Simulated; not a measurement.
The input, for the program:

```yaml
crystal:
  periodic: [false, false, false]
  atoms:
    - {symbol: Si, position_ang: [0.000000, 0.000000, 0.000000]}
    - {symbol: As, position_ang: [0.000000, 0.000000, 2.324200]}
basis:
  gaussian: {orbitals: def2-SVPD}
total_charge: 1
magnetization: {spin_polarized: false, initial_magnetization: 2}
hamiltonian: {pseudopotentials: {relativity: scalar}}
correlation: {method: bccd, electrons: outside_noble_gas, diis_vectors: 2}
accuracy: high
scf: {lower_state_search: full}
```

```sh
$ dft run in.yaml --threads 1 --pin off --events-out ev --progress --plain --max-ram 2393MiB
```

The program prints:

```
1001 factors; integrals over basis functions are off by at most 4.5e-9 eV
mean field evaluation 1: about -69180.1445 eV, gradient 1.4e1 eV
mean field evaluation 2: about -69180.1636 eV, gradient 1.4e1 eV
mean field evaluation 4: about -69181.2594 eV, gradient 1.1e0 eV
mean field evaluation 8: about -69181.3009 eV, gradient 4.6e-1 eV
mean field evaluation 16: about -69181.3143 eV, gradient 1.5e-1 eV
mean field evaluation 32: about -69181.3155 eV, gradient 5.3e-6 eV
mean field evaluation 64: about -69181.3092 eV, gradient 2.6e-1 eV
mean field evaluation 96: about -69181.2595 eV, gradient 2.0e0 eV
mean field evaluation 128: about -69182.5243 eV, gradient 4.7e-1 eV
mean field evaluation 160: about -69182.5254 eV, gradient 1.4e-1 eV
...
cycle  21  -4.39059393 eV  change    1.1e-9 eV  update   4.9e-8
cycle  22  -4.39059393 eV  change   -2.8e-9 eV  update   3.6e-8
cycle  23  -4.39059368 eV  change    2.5e-7 eV  update   8.3e-8
cycle  24  -4.39059364 eV  change    4.4e-8 eV  update   3.0e-8
cycle  25  -4.39059362 eV  change    1.4e-8 eV  update   1.2e-8
cycle  26  -4.39059362 eV  change  -8.7e-10 eV  update   6.1e-9
cycle  27  -4.39059362 eV  change    1.5e-9 eV  update   3.6e-9
cycle  28  -4.39059362 eV  change  -7.6e-10 eV  update   2.2e-9
cycle  29  -4.39059362 eV  change  -1.3e-11 eV  update   1.3e-9
cycle  30  -4.39059362 eV  change  -3.7e-10 eV  update  7.4e-10
Total energy: -69186.91667420 eV, -2542.5722912005 hartree
Relativity: scalar
```

Ran on 1 thread of Intel Xeon 6975P-C, shared host: 12 s wall, 0.24 GiB peak host memory.
